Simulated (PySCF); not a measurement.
# C3H7NO2: NMR shifts at several levels of theory, part 2 of 2

PySCF 2.14.0. Atoms count from 0. Earlier steps stand in the parts before.

## 6. Shielding tensors: PBE0/6-311+G(2d,p)

What the job is given:

```
{"job": {"kind": "nmr", "xc": "PBE0", "basis": "6-311+G(2d,p)", "pop": true}, "charge": 0, "multiplicity": 1}
C     -0.884266    -0.696468    -0.532429
C     -0.073310     0.524471    -0.914770
C      1.419875     0.264514    -0.989326
N     -0.303633     1.609335     0.113112
O     -0.672626     2.686401    -0.290226
O     -0.083197     1.324986     1.267775
H     -0.565744    -1.072376     0.449773
H     -1.959023    -0.467110    -0.491036
H     -0.731412    -1.487013    -1.281077
H     -0.440181     0.971664    -1.847896
H      1.623994    -0.488601    -1.763784
H      1.789682    -0.112532    -0.024944
H      1.970657     1.180776    -1.247044
```

Method: GIAO PBE0/6-311+G(2d,p) NMR shielding, non-relativistic, gas phase.

Output:

```text
coarse grid: 10832 points
cycle   1  E = -323.1496059791  dE =  1.038e+00  |g| = 1.144e+00  |ddm| = 3.012e+00
cycle   2  E = -322.6518124755  dE =  4.978e-01  |g| = 2.124e+00  |ddm| = 2.212e+00
cycle   3  E = -323.3804849409  dE = -7.287e-01  |g| = 1.174e-01  |ddm| = 1.364e+00
cycle   4  E = -323.3818672566  dE = -1.382e-03  |g| = 9.224e-02  |ddm| = 2.624e-01
cycle   5  E = -323.3832658298  dE = -1.399e-03  |g| = 4.770e-02  |ddm| = 1.104e-01
cycle   6  E = -323.3836807366  dE = -4.149e-04  |g| = 7.639e-03  |ddm| = 4.146e-02
cycle   7  E = -323.3836918662  dE = -1.113e-05  |g| = 1.893e-03  |ddm| = 1.373e-02
cycle   8  E = -323.3836925916  dE = -7.254e-07  |g| = 3.920e-04  |ddm| = 2.965e-03
final grid: 104640 points
cycle   9  E = -323.3887120956  dE = -4.317e-05  |g| = 1.317e-02  |ddm| = 9.406e-02
cycle  10  E = -323.3886560507  dE =  5.604e-05  |g| = 2.215e-02  |ddm| = 2.670e-02
cycle  11  E = -323.3887424390  dE = -8.639e-05  |g| = 2.025e-03  |ddm| = 2.109e-02
cycle  12  E = -323.3887432157  dE = -7.766e-07  |g| = 4.051e-04  |ddm| = 1.465e-03
cycle  13  E = -323.3887432334  dE = -1.776e-08  |g| = 3.216e-04  |ddm| = 1.083e-03
cycle  14  E = -323.3887432520  dE = -1.857e-08  |g| = 7.449e-05  |ddm| = 2.860e-04
cycle  15  E = -323.3887432530  dE = -1.030e-09  |g| = 1.595e-05  |ddm| = 1.429e-04
cycle  16  E = -323.3887432531  dE = -5.105e-11  |g| = 3.344e-06  |ddm| = 1.353e-05
converged SCF energy = -323.3887432531

GIAO shielding tensors (ppm)
atom      isotropic    diamagn.    paramagn.     s11        s22        s33       span
  0 C      165.477     250.409     -84.932    150.628    158.616    187.187     36.560
  1 C      106.081     238.070    -131.989     75.445     79.762    163.038     87.593
  2 C      164.230     249.150     -84.920    149.626    155.334    187.730     38.104
  3 N     -157.981     313.574    -471.555   -270.681   -260.686     57.424    328.105
  4 O     -321.563     390.425    -711.988   -687.269   -401.032    123.612    810.881
  5 O     -285.308     394.234    -679.542   -638.848   -416.364    199.287    838.135
  6 H       29.758      31.784      -2.026     26.636     28.624     34.013      7.377
  7 H       30.097      30.346      -0.249     26.203     27.842     36.248     10.045
  8 H       30.566      31.236      -0.670     27.042     28.621     36.036      8.994
  9 H       26.938      29.004      -2.066     25.162     25.844     29.808      4.647
 10 H       30.482      30.480       0.002     27.038     28.452     35.957      8.919
 11 H       29.937      31.313      -1.376     26.685     29.033     34.094      7.409
 12 H       29.991      29.347       0.644     26.077     27.934     35.962      9.885
```

Run time: 21 s. Hardware: 1 thread of Arm Neoverse V1, shared host; peak memory 1.1 GiB.

This run: δ C1 80.4, C0 21.6, N3 419.9, O4 630.0, H9 4.57, H6 1.37 ppm (means over like atoms).

## 7. Nuclear shieldings: PBE0/def2-SVP

Settings changed since step 6:

```diff
@@ -1,2 +1,2 @@
-{"job": {"kind": "nmr", "xc": "PBE0", "basis": "6-311+G(2d,p)", "pop": true}, "charge": 0, "multiplicity": 1}
+{"job": {"kind": "nmr", "xc": "PBE0", "basis": "def2-SVP", "pop": true}, "charge": 0, "multiplicity": 1}
 C     -0.884266    -0.696468    -0.532429
```

Level: GIAO PBE0/def2-SVP NMR shielding, non-relativistic, gas phase.

Output:

```text
coarse grid: 10832 points
cycle   1  E = -322.7499821789  dE =  1.006e+00  |g| = 1.146e+00  |ddm| = 3.704e+00
cycle   2  E = -322.2739502673  dE =  4.760e-01  |g| = 2.038e+00  |ddm| = 2.336e+00
cycle   3  E = -322.9914376397  dE = -7.175e-01  |g| = 9.884e-02  |ddm| = 1.555e+00
cycle   4  E = -322.9928443179  dE = -1.407e-03  |g| = 6.678e-02  |ddm| = 1.544e-01
cycle   5  E = -322.9937820076  dE = -9.377e-04  |g| = 2.622e-02  |ddm| = 7.281e-02
cycle   6  E = -322.9939016044  dE = -1.196e-04  |g| = 9.333e-03  |ddm| = 2.660e-02
cycle   7  E = -322.9939188032  dE = -1.720e-05  |g| = 1.784e-03  |ddm| = 8.687e-03
cycle   8  E = -322.9939194390  dE = -6.358e-07  |g| = 3.584e-04  |ddm| = 1.995e-03
final grid: 104640 points
cycle   9  E = -323.0485426824  dE = -1.269e-05  |g| = 1.225e-02  |ddm| = 2.822e-02
cycle  10  E = -323.0484930783  dE =  4.960e-05  |g| = 2.054e-02  |ddm| = 2.594e-02
cycle  11  E = -323.0485722771  dE = -7.920e-05  |g| = 1.717e-03  |ddm| = 1.615e-02
cycle  12  E = -323.0485729220  dE = -6.449e-07  |g| = 2.408e-04  |ddm| = 1.498e-03
cycle  13  E = -323.0485729224  dE = -3.345e-10  |g| = 2.419e-04  |ddm| = 3.725e-04
cycle  14  E = -323.0485729336  dE = -1.126e-08  |g| = 4.127e-05  |ddm| = 2.182e-04
cycle  15  E = -323.0485729340  dE = -3.553e-10  |g| = 1.157e-05  |ddm| = 4.744e-05
converged SCF energy = -323.0485729340

GIAO shielding tensors (ppm)
atom      isotropic    diamagn.    paramagn.     s11        s22        s33       span
  0 C      173.833     246.015     -72.182    160.747    167.960    192.792     32.045
  1 C      117.018     247.737    -130.720     83.804     92.409    174.840     91.036
  2 C      172.599     244.769     -72.170    159.629    164.961    193.208     33.579
  3 N     -131.839     323.432    -455.271   -242.588   -224.602     71.674    314.262
  4 O     -296.641     388.543    -685.184   -680.777   -376.893    167.749    848.526
  5 O     -252.804     394.989    -647.793   -615.636   -382.347    239.571    855.207
  6 H       29.689      30.941      -1.251     26.370     28.422     34.276      7.906
  7 H       30.052      29.522       0.530     26.050     27.792     36.315     10.265
  8 H       30.494      29.819       0.675     26.895     28.412     36.176      9.280
  9 H       27.307      30.529      -3.222     25.327     26.067     30.528      5.201
 10 H       30.404      28.997       1.407     26.882     28.222     36.108      9.227
 11 H       29.844      30.264      -0.420     26.386     28.861     34.284      7.897
 12 H       29.948      28.205       1.743     25.958     27.840     36.046     10.087
```

Wall time 9.7 s (1 thread of Arm Neoverse V1, shared host); peak memory 0.7 GiB.

In short: δ C1 76.7, C0 20.5, N3 401.7, O4 617.8, H9 4.03, H6 1.27 ppm (means over like atoms).

## 8. NMR shieldings: PBE0/def2-TZVP

Settings changed since step 7:

```diff
@@ -1,2 +1,2 @@
-{"job": {"kind": "nmr", "xc": "PBE0", "basis": "def2-SVP", "pop": true}, "charge": 0, "multiplicity": 1}
+{"job": {"kind": "nmr", "xc": "PBE0", "basis": "def2-TZVP", "pop": true}, "charge": 0, "multiplicity": 1}
 C     -0.884266    -0.696468    -0.532429
```

With the program's defaults for keys left out, this is: GIAO PBE0/def2-TZVP NMR shielding, non-relativistic, gas phase.

Output:

```text
coarse grid: 10832 points
cycle   1  E = -323.1919021204  dE =  1.023e+00  |g| = 1.145e+00  |ddm| = 2.701e+00
cycle   2  E = -322.7022189866  dE =  4.897e-01  |g| = 2.118e+00  |ddm| = 1.811e+00
cycle   3  E = -323.4210116875  dE = -7.188e-01  |g| = 1.185e-01  |ddm| = 1.194e+00
cycle   4  E = -323.4225088172  dE = -1.497e-03  |g| = 9.060e-02  |ddm| = 1.522e-01
cycle   5  E = -323.4238575647  dE = -1.349e-03  |g| = 4.676e-02  |ddm| = 7.698e-02
cycle   6  E = -323.4242514999  dE = -3.939e-04  |g| = 7.878e-03  |ddm| = 3.192e-02
cycle   7  E = -323.4242632852  dE = -1.179e-05  |g| = 1.969e-03  |ddm| = 6.449e-03
cycle   8  E = -323.4242640579  dE = -7.727e-07  |g| = 4.137e-04  |ddm| = 2.111e-03
final grid: 104640 points
cycle   9  E = -323.4169683709  dE = -4.405e-05  |g| = 1.273e-02  |ddm| = 6.395e-02
cycle  10  E = -323.4169151556  dE =  5.322e-05  |g| = 2.160e-02  |ddm| = 2.056e-02
cycle  11  E = -323.4169973016  dE = -8.215e-05  |g| = 1.888e-03  |ddm| = 1.326e-02
cycle  12  E = -323.4169979961  dE = -6.945e-07  |g| = 3.058e-04  |ddm| = 1.122e-03
cycle  13  E = -323.4169980128  dE = -1.667e-08  |g| = 1.657e-04  |ddm| = 4.470e-04
cycle  14  E = -323.4169980167  dE = -3.909e-09  |g| = 9.056e-05  |ddm| = 1.488e-04
cycle  15  E = -323.4169980182  dE = -1.467e-09  |g| = 1.716e-05  |ddm| = 6.464e-05
cycle  16  E = -323.4169980182  dE = -5.696e-11  |g| = 3.157e-06  |ddm| = 1.133e-05
converged SCF energy = -323.4169980182

GIAO shielding tensors (ppm)
atom      isotropic    diamagn.    paramagn.     s11        s22        s33       span
  0 C      165.077     247.597     -82.520    150.494    157.974    186.763     36.269
  1 C      105.151     242.907    -137.756     73.740     78.959    162.755     89.015
  2 C      163.781     246.426     -82.645    149.515    154.569    187.260     37.745
  3 N     -162.299     303.949    -466.248   -277.246   -264.725     55.075    332.321
  4 O     -325.650     393.827    -719.477   -699.214   -407.137    129.402    828.616
  5 O     -287.245     400.378    -687.623   -647.370   -421.081    206.715    854.084
  6 H       29.712      30.786      -1.074     26.573     28.561     34.003      7.430
  7 H       30.087      29.818       0.270     26.217     27.873     36.172      9.956
  8 H       30.542      30.401       0.141     27.058     28.604     35.964      8.906
  9 H       26.964      30.483      -3.519     25.145     25.866     29.881      4.735
 10 H       30.463      29.685       0.778     27.069     28.436     35.885      8.816
 11 H       29.894      30.121      -0.227     26.623     28.989     34.070      7.448
 12 H       29.979      28.775       1.204     26.090     27.951     35.896      9.805
```

It took 26 s on 1 thread of Arm Neoverse V1, shared host; peak memory 1.1 GiB.

Key values: δ C1 81.5, C0 22.2, N3 428.2, O4 639.0, H9 4.52, H6 1.37 ppm (means over like atoms).

## 9. Side by side: NMR shifts

Shifts (ppm), means over like atoms, with basis size and wall time:

```
               run    C1    C0    H9    H6     N3     O4  functions   time
       PBE0/STO-3G  62.5  22.9  3.74  1.38  198.1  591.0         37  3.1 s
        PBE0/6-31G  79.1  22.1  4.50  1.66  403.2  649.3         68  5.9 s
       PBE0/6-31G*  74.9  20.6  4.27  1.38  381.8  582.7         98    8 s
PBE0/6-311+G(2d,p)  80.4  21.6  4.57  1.37  419.9  630.0        204   21 s
     PBE0/def2-SVP  76.7  20.5  4.03  1.27  401.7  617.8        119  9.7 s
    PBE0/def2-TZVP  81.5  22.2  4.52  1.37  428.2  639.0        228   26 s
          measured  78.8  20.8  4.44  1.53      –      –          –      –
```

Measured: solution, not stated per compound (mostly CDCl3 or CCl4); Pretsch, Buehlmann, Badertscher, Structure Determination of Organic Compounds, 4th ed. (2009).

## 10. Summary of results

What follows sums up all 2 parts.

| quantity | value |
| --- | --- |
| point group | C1 |
| rotational constants (main isotopes) | 5.19, 2.96, 2.71 GHz |
| ¹³C shifts against TMS (PBE0/STO-3G, means over atoms taken as alike) | 62.5, 22.9 ppm |
| ¹H shifts against TMS (PBE0/STO-3G, means over atoms taken as alike) | 3.74, 1.38 ppm |
| ¹⁵N shifts against NH3 (PBE0/STO-3G) | 198.1 ppm |
| ¹⁷O shifts against H2O (PBE0/STO-3G, means over atoms taken as alike) | 591.0 ppm |
| measured, and computed on the same scale | C1 δ 78.8, 62.5; C0 δ 20.8, 22.9; H9 δ 4.44, 3.74; H6 δ 1.53, 1.38 ppm |
| range of the shift of N3 | 198.1 to 428.2 ppm |
| property runs in this session | 6, of which 0 failed and 1 gave unsound results |

Single values in the summary come from the first run of each kind that ended normally (PBE0/STO-3G), which need not be the best level. A minimal basis gives no usable values, so read them as a test of settings alone. Relaxing lowered the energy by 0.141 eV in 6 steps; the close pair that moved most is C0–H8, from 1.050 to 1.099 Å. At PBE0/STO-3G: Shielding is most anisotropic at O4, O5 (span 1022 ppm, paramagnetic term -634 ppm). Against the measured ¹³C shifts the unscaled results are off by 9.2 ppm on average (signed mean -7.1, 2 signals). 2 measured ¹H shifts can be compared: mean absolute error 0.42 ppm, mean signed error -0.42 ppm. Vibration, temperature and solvent are missing from the calculation, and it holds one conformer, so part of the miss against the measured shifts is not the functional's. Across the 6 runs the shift of N3 moves most, between 198.1 (PBE0/STO-3G) and 428.2 ppm (PBE0/def2-TZVP). A minimal basis is unusable for shieldings, so that end is no result. For the 2 measured ¹³C shifts, PBE0/6-31G misses least (0.76 ppm, 5.9 s) and PBE0/STO-3G most (9.22 ppm, 3.1 s). For the 2 measured ¹H shifts, PBE0/6-31G misses least (0.10 ppm, 5.9 s) and PBE0/STO-3G most (0.42 ppm, 3.1 s). One molecule ranks no method: errors cancel, and vibration and temperature are missing from all runs.
